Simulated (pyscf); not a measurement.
H₂N–Ti(Cl)(Cl)–NH–SiH₂–OH + hydrogen (H₂) -> H₂N–SiH₂–OH + H₂N–TiH(Cl)–Cl, a four-centre exchange (singlet surface; N–Ti, H–H broken, H–N, H–Ti formed). Single points on ωB97X-D3(BJ)/def2-SVP structures (PySCF, gas phase). Energies in eV from the separated reactants.

Small-basis levels: PySCF, no dispersion term, spherical d functions. AM1 to PM7: differences of heats of formation from MOPAC, which are fitted to 298 K values and so differ in kind from electronic energies by zero-point and thermal terms. Cost: rough CPU time at the saddle relative to B3LYP/6-31G*+LANL2DZ, from one job on a shared machine.

```json
[
 {"level": "HF/3-21G", "barrier": "1.52", "reaction energy": "+1.73", "cost": "0.10"},
 {"level": "HF/6-31G*+LANL2DZ", "barrier": "2.07", "reaction energy": "+0.96", "cost": "0.1"},
 {"level": "MP2/6-31G*+LANL2DZ", "barrier": "1.89", "reaction energy": "+2.02", "cost": "0.2"},
 {"level": "PBE/6-31G*+LANL2DZ", "barrier": "1.35", "reaction energy": "+1.27", "cost": "2"},
 {"level": "B3LYP/STO-3G", "barrier": "1.16", "reaction energy": "+3.33", "cost": "0.5"},
 {"level": "B3LYP/6-31G*+LANL2DZ", "barrier": "1.60", "reaction energy": "+1.12", "cost": "1"},
 {"level": "M06-2X/6-31G*+LANL2DZ", "barrier": "1.47", "reaction energy": "+1.40", "cost": "2"},
 {"level": "B3LYP/def2-SVP", "barrier": "1.27", "reaction energy": "+0.99", "cost": "1"},
 {"level": "PM6", "barrier": "1.69", "reaction energy": "+2.45", "cost": "–"},
 {"level": "ωB97M-D3(BJ)/def2-TZVP", "barrier": "1.26", "reaction energy": "+0.90", "cost": "–"}
]
```

Against the last row the barrier runs from -0.10 (B3LYP/STO-3G) to +0.82 eV (HF/6-31G*+LANL2DZ). At HF/3-21G, MP2/6-31G*+LANL2DZ, B3LYP/STO-3G, PM6 this geometry lies under one side, so the entry may be no barrier of that level: it is a single point on another level's saddle. ωB97M-D3(BJ)/def2-TZVP has limits of its own. On the reactant side the descent ends in an adduct with a O–Ti, Si–Ti contact (not fully relaxed), 0.05 eV under the separated species and 1.31 eV under the saddle at ωB97X-D3(BJ)/def2-TZVP. On the product side the descent ends in an adduct with a N–Ti, O–Ti, Si–Ti contact, 1.05 eV under the separated species and 1.10 eV under the saddle at ωB97X-D3(BJ)/def2-TZVP. What is counted as broken (N–Ti) persists as a longer contact in the product adduct; parting that adduct is a step of its own. At the saddle there is also a short H–Ti contact that neither side keeps. H₂N–Ti(Cl)(Cl)–NH–SiH₂–OH is closed into a ring by a dative O–Ti contact, which also holds Si close to Ti; the contacts named on the reactant side are these, within the molecule, and not bonds to H₂. One saddle was located; it need not be the lowest between these sides.
